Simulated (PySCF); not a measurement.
# C3H6S (Thioacetone): the cost of one run

Computed with PySCF 2.14.0 and routines of our own; the level stands in each step. Atoms count from 0.

## 1. The system as given

10 atoms, charge 0, multiplicity 1; geometry from: GFN2-xTB.

## 2. Geometry optimisation at PBE0/6-31+G*

Job settings and geometry (Å):

```
{"job": {"xc": "PBE0", "basis": "6-31+G*", "grid": 1, "kind": "geom"}, "charge": 0, "multiplicity": 1}
C     -1.244970    -0.162432     0.251909
C     -0.049676     0.348320    -0.475020
C      1.280083    -0.063993     0.053725
S     -0.190164     1.305636    -1.778891
H     -1.217988     0.161933     1.292839
H     -1.246400    -1.253125     0.251058
H     -2.161106     0.195613    -0.209849
H      2.083334     0.358497    -0.543852
H      1.391524     0.265625     1.087480
H      1.364246    -1.151420     0.048072
```

Run with:

```
> OMP_NUM_THREADS=1 python excited_run.py task.json out
```

This one command runs all jobs of the session in turn.

Q: Estimate the wall time and peak memory of this first job on 1 thread of Arm Neoverse V1, shared host.

About 8.6 s, with a peak of 0.41 GiB.
